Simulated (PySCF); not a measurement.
A run for PySCF: R-MP2/6-31G* on BN, 2S+1 = 1, a spin state set in the input, which need not be the lowest, a point of a bond scan (R = 1.267 Å).

```python
from pyscf import gto, scf, dft, mp
from pyscf.data.elements import chemcore

mol = gto.M(
    atom='''
    B     0.00000000    0.00000000    0.00000000
    N     0.00000000    0.00000000    1.26660900
    ''',
    basis='6-31g*',
    cart=True,
    charge=0, spin=0, verbose=3, max_memory=1800)
mf = scf.RHF(mol)
mf.conv_tol = 1e-8
mf.max_cycle = 100
mf.kernel()
if not mf.converged:
    mf = mf.newton().run(mf.mo_coeff, mf.mo_occ)
pt = mp.MP2(mf, frozen=chemcore(mol)).run()
```

**Question.** What total energy does the run end on?

**Answer.** -79.1757 hartree.
